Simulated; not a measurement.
The same path of C3H6OS (11 atoms, charge 0, multiplicity 1) was run 3 times with different band settings. The coordinate that changes most is the dihedral O1–C2–C3–H8.

Method: RKS B3LYP-D4/6-31G*.

Relaxed end points:

```xyz
11
Properties=species:S:1:pos:R:3
O -1.636 0.578 -0.701
C -0.319 0.850 -0.312
C 0.553 -0.394 -0.547
C 0.573 -0.894 0.911
S -0.001 0.760 1.542
H -2.203 1.305 -0.396
H 0.045 1.792 -0.737
H 1.553 -0.106 -0.882
H 0.116 -1.081 -1.279
H 1.548 -1.191 1.301
H -0.162 -1.674 1.120
```

```xyz
11
Properties=species:S:1:pos:R:3
O -1.407 1.002 -1.082
C -0.327 0.812 -0.225
C 0.403 -0.506 -0.502
C 0.587 -0.941 0.965
S -0.684 0.277 1.558
H -1.775 1.887 -0.935
H 0.331 1.690 -0.202
H 1.319 -0.418 -1.097
H -0.292 -1.170 -1.022
H 1.574 -0.709 1.372
H 0.337 -1.979 1.190
```

Common settings: movable images 9; spring 5.0 eV/Å²; start path IDPP; end points relaxed.

| run | climbing image | optimiser | force threshold | iteration limit |
| --- | --- | --- | --- | --- |
| 1 | yes | quadratic models (default) | 0.03 eV/Å | 27 |
| 2 | yes | quadratic models (default) | 0.2 eV/Å | 24 |
| 3 | from the first iteration | lbfgs | 0.03 eV/Å | 29 |

What does each run give, and how far can it be trusted?

Run 1: converged after 4 iterations, highest image 0.010 eV above the first end. A vibrational analysis at the climbing image gives one clearly imaginary mode, 67i cm⁻¹: a first-order saddle point.
Run 2: converged after 3 iterations, highest image 0.011 eV above the first end. The threshold of 0.2 eV/Å is loose, so the images may lie well off the minimum-energy path. Another band between the same ends (9 images) ends at a top of the same energy, where a vibrational analysis finds 1 clearly imaginary mode.
Run 3: converged after 11 iterations, highest image 0.011 eV above the first end. Another band between the same ends (9 images) ends at a top of the same energy, where a vibrational analysis finds 1 clearly imaginary mode.

Wall time of the runs: B3LYP-D4/6-31G* relaxation (2 runs, 11 atoms), 37 s to 2 min each; B3LYP-D4/6-31G* path search (3 runs, 11 atoms), 2.2 to 6.2 min each; B3LYP-D4/6-31G* vibrational analysis, 2.9 min. They ran on one thread of Intel Xeon Platinum 8375C (Ice Lake). Launch command: `dft run input.yaml --threads 1 --pin off --max-ram 2048MiB --backend cpu --events-out ev --progress --plain --runs-dir out`. Each time covers all that its run computed. The hosts were shared, so the times are rough. The program was a development build.
